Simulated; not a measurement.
The volume per atom in a series of structures.

Cell A: CsCl (rock salt, Fm-3m), 2 atoms in the cell; this is a cell whose start was taken from, or built on, an entry of a structure database, and that this text hasn't matched to a measured one, k-point mesh 8×8×8 on the run's own vectors.
```
CELL_PARAMETERS angstrom
      0.00000     3.53745     3.53745
      3.53745     0.00000     3.53745
      3.53745     3.53745     0.00000
ATOMIC_POSITIONS crystal
  Cs 0.00000 0.00000 0.00000
  Cl 0.50000 0.50000 0.50000
```

Cell B: CsCl (CsCl type, Pm-3m), 2 atoms in the cell, k-point mesh 8×8×8 on the run's own vectors.
```xyz
2
Lattice="4.2029 0.0000 0.0000 0.0000 4.2029 0.0000 0.0000 0.0000 4.2029" Properties=species:S:1:pos:R:3 pbc="T T T"
Cs     0.0000     0.0000     0.0000
Cl     2.1015     2.1015     2.1015
```

Plane-wave PAW calculations with the program, its default PAW set. Each column's cells are at rest at that level. Cells are local rest points, mostly with their start's symmetry. The meshes named are those of the closing points.

Values (Å³):

| system | PBE | r2SCAN (own geometry) |
|---|---|---|
| A | 44.27 | 42.95 |
| B | 37.12 | 35.40 |

With PBE the value of A exceeds that of B by 7.15 Å³. With r2SCAN (own geometry) the value of A exceeds that of B by 7.55 Å³.
